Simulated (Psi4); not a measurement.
# BLYP/cc-pVDZ run of C3H6O (propionaldehyde)

What is the vertical singlet–triplet gap of C3H6O (propionaldehyde) at BLYP/cc-pVDZ? 

The calculation is run with Psi4 1.11.

## (1) The structure to begin with

C3H6O: 10 atoms, total charge 0, spin state singlet. SMILES: `CCC=O`. The coordinates come from a PBE0-D4/def2-TZVP relaxation. This is one conformer, not always the lowest.

Bond lengths: C1–C2 1.524 Å, C2–C3 1.499 Å, C3–O4 1.200 Å, C1–H5 1.091 Å, C1–H6 1.093 Å, C1–H7 1.092 Å, C2–H8 1.091 Å, C2–H9 1.098 Å, C3–H10 1.115 Å. Some angles: C1–C2–C3 111.5°, C2–C3–O4 125.2°, C1–C2–H8 112.1°, C1–C2–H9 109.4°, C3–C2–H8 108.7°, C3–C2–H9 106.9°, C2–C1–H5 110.8°, C2–C1–H6 111.3°, C2–C1–H7 111.1°, C2–C3–H10 114.5°.

## (2) Energy and gradient at BLYP/cc-pVDZ

Input file c3h6o.xyz:

```xyz
10
C3H6O
C     -0.707700     0.551310     0.734520
C      0.009990    -0.611320     0.059310
C      0.904630    -0.138160    -1.046290
O      0.876860    -0.536860    -2.177460
H     -1.291210     0.203260     1.587990
H      0.002580     1.297550     1.100060
H     -1.389300     1.048470     0.041120
H     -0.687970    -1.346680    -0.344940
H      0.650120    -1.119310     0.792320
H      1.632020     0.651720    -0.746620
```

Input file run_ase.py:

```python
import numpy as np
from ase.calculators.psi4 import Psi4
from ase.io import read

a = read('c3h6o.xyz')
calc = Psi4(atoms=a, method='blyp', basis='cc-pVDZ', memory='2200MB', num_threads=1, charge=0, multiplicity=1, label='c3h6o')
calc.psi4.set_options({'puream': True, 'e_convergence': 1e-09, 'd_convergence': 1e-08, 'scf_type': 'pk', 'dft_radial_points': 99, 'dft_spherical_points': 590})
a.calc = calc

forces = a.get_forces()
print(f'energy: {a.get_potential_energy():.6f} eV')
print('forces / eV A^-1')
print(np.round(forces, 5))
```

On the command line:

```sh
$ python run_ase.py
```

c3h6o.dat:

```text
[...]
  Running in c1 symmetry.
[...]
  Nuclear repulsion =  117.065189229415580
[...]
  Multiplicity = 1
[...]
  Nalpha       = 16
  Nbeta        = 16
[...]
    Number of basis functions: 86
[...]
   @RKS iter   1:  -192.60854728403183   -7.80055e-02   1.07575e-02 ADIIS/DIIS
[...]
   @RKS iter  12:  -193.06382173427616   -4.12115e-12   4.38027e-09 DIIS
[...]
    Orbital Energies [Eh]
    ---------------------
    Doubly Occupied:
       1A    -18.785748     2A    -10.004430     3A     -9.933705
       4A     -9.931313     5A     -0.951551     6A     -0.712042
       7A     -0.589746     8A     -0.507994     9A     -0.423839
      10A     -0.393675    11A     -0.384486    12A     -0.354936
      13A     -0.332405    14A     -0.319299    15A     -0.306462
      16A     -0.196364
[...]
  @RKS Final Energy:  -193.06382173427616
   => Energetics <=
    Nuclear Repulsion Energy =            117.0651892294155800
    One-Electron Energy =                -492.5698402845390547
    Two-Electron Energy =                 209.4691181925559249
    DFT Exchange-Correlation Energy =     -27.0282888717086216
    Empirical Dispersion Energy =           0.0000000000000000
    VV10 Nonlocal Energy =                  0.0000000000000000
    Total Energy =                       -193.0638217342761607
[...]
 Multipole Moments:
 ------------------------------------------------------------------------------------
     Multipole            Electronic (a.u.)      Nuclear  (a.u.)        Total (a.u.)
 ------------------------------------------------------------------------------------
 L = 1.  Multiply by 2.5417464519 to convert [e a0] to [Debye]
 Dipole X            :          2.3390209           -2.5070238           -0.1680028
 Dipole Y            :         -1.4888461            1.6781504            0.1893043
 Dipole Z            :         -4.7811097            5.7019144            0.9208047
 Magnitude           :                                                    0.9549567
[...]
  -Total Gradient:
     Atom            X                  Y                   Z
    ------   -----------------  -----------------  -----------------
       1        0.000564189460     0.000670176744    -0.001186645245
       2        0.000781565341    -0.000645895127    -0.002316919198
       3       -0.001205193327    -0.005643170367    -0.017577904482
       4        0.000747238576     0.012484074277     0.035883069087
       5        0.006196144052     0.002907273253    -0.008865146425
       6       -0.006760815232    -0.007895833139    -0.003929818532
       7        0.007134945504    -0.005474424622     0.006752123749
       8        0.006670017273     0.007653031225     0.004297817855
       9       -0.006072635804     0.005269733786    -0.007654571503
      10       -0.008056200861    -0.009329683474    -0.005394843398
[...]
```

The script printed:

```text
energy: -5253.534181 eV
forces / eV A^-1
[[-0.02901 -0.03446  0.06102]
 [-0.04019  0.03321  0.11914]
 [ 0.06197  0.29018  0.90389]
 [-0.03842 -0.64196 -1.84518]
 [-0.31862 -0.1495   0.45586]
 [ 0.34766  0.40602  0.20208]
 [-0.36689  0.28151 -0.34721]
 [-0.34299 -0.39353 -0.221  ]
 [ 0.31227 -0.27098  0.39361]
 [ 0.41427  0.47975  0.27741]]
```

Wall time 24 s (1 thread of Intel Xeon 6975P-C (Granite Rapids), shared host); peak memory 1 GiB.

## (3) The triplet: the energy at UBLYP/cc-pVDZ

c3h6o.xyz is that of step 2.

Input file run.py:

```python
import psi4

psi4.set_memory('2200 MB')
psi4.set_num_threads(1)
psi4.set_output_file('c3h6o.out', False)

with open('c3h6o.xyz') as f:
    atoms = ''.join(f.readlines()[2:])
molecule = psi4.geometry('0 3\n' + atoms + 'symmetry c1')

psi4.set_options({
    'basis': 'cc-pVDZ',
    'reference': 'uks',
    'puream': True,
    'e_convergence': 1e-09,
    'd_convergence': 1e-08,
    'scf_type': 'pk',
    'dft_radial_points': 99,
    'dft_spherical_points': 590,
    'maxiter': 100,
})

e = psi4.energy("blyp", molecule=molecule)
print(f'total energy {e:.8f} hartree = {e * 27.211386:.5f} eV')
```

On the command line:

```sh
$ python run.py
```

c3h6o.out:

```text
[...]
  Running in c1 symmetry.
[...]
  Nuclear repulsion =  117.065189229415580
[...]
  Multiplicity = 3
[...]
  Nalpha       = 17
  Nbeta        = 15
[...]
    Number of basis functions: 86
[...]
   @UKS iter   1:  -192.46637103884845    6.41708e-02   1.05427e-02 ADIIS/DIIS
[...]
   @UKS iter  14:  -192.92794958734243   -2.58638e-12   5.12660e-09 DIIS
[...]
   @S^2 Observed:                2.002915828E+00
[...]
    Orbital Energies [Eh]
    ---------------------
    Alpha Occupied:
       1A    -18.838199     2A     -9.950255     3A     -9.948046
       4A     -9.922784     5A     -0.993488     6A     -0.711303
       7A     -0.589312     8A     -0.516848     9A     -0.438441
      10A     -0.411187    11A     -0.397436    12A     -0.366039
      13A     -0.339443    14A     -0.325554    15A     -0.308493
      16A     -0.260186    17A     -0.065279
    Alpha Virtual:
      18A      0.046300    19A      0.065866    20A      0.084041
      21A      0.102486    22A      0.114645    23A      0.122647
      24A      0.175890    25A      0.223418    26A      0.239876
[...]
  @UKS Final Energy:  -192.92794958734243
   => Energetics <=
    Nuclear Repulsion Energy =            117.0651892294155800
    One-Electron Energy =                -492.3660413297998275
    Two-Electron Energy =                 209.4084336114258633
    DFT Exchange-Correlation Energy =     -27.0355310983840340
    Empirical Dispersion Energy =           0.0000000000000000
    VV10 Nonlocal Energy =                  0.0000000000000000
    Total Energy =                       -192.9279495873424253
[...]
 Multipole Moments:
 ------------------------------------------------------------------------------------
     Multipole            Electronic (a.u.)      Nuclear  (a.u.)        Total (a.u.)
 ------------------------------------------------------------------------------------
 L = 1.  Multiply by 2.5417464519 to convert [e a0] to [Debye]
 Dipole X            :          2.4341585           -2.5070238           -0.0728653
 Dipole Y            :         -1.5416724            1.6781504            0.1364780
 Dipole Z            :         -5.1053902            5.7019144            0.5965242
 Magnitude           :                                                    0.6162602
[...]
```

The script printed:

```text
total energy -192.92794959 hartree = -5249.83691 eV
```

Wall time 31 s (1 thread of Intel Xeon 6975P-C (Granite Rapids), shared host); peak memory 1 GiB.

## (4) What came out

At BLYP/cc-pVDZ:

| quantity | value |
| --- | --- |
| singlet: total energy | -193.06382 Eh |
| singlet: dipole moment | 2.43 D |
| singlet: HOMO energy | -5.34 eV |
| singlet: LUMO energy | -1.40 eV |
| singlet: HOMO–LUMO gap | 3.95 eV |
| singlet: largest force on an atom | 1.954 eV/Å |
| triplet: total energy | -192.92795 Eh |
| triplet: dipole moment | 1.57 D |
| triplet: HOMO energy (highest over α and β) | -1.78 eV |
| triplet: ⟨S²⟩ | 2.003 |
| vertical energy of the triplet above the singlet | 3.697 eV |

In words: At this shape the triplet lies 3.70 eV (85 kcal/mol) above the singlet. The largest force (singlet) is 1.95 eV/Å: the shape isn't a stationary point for this species at this level.
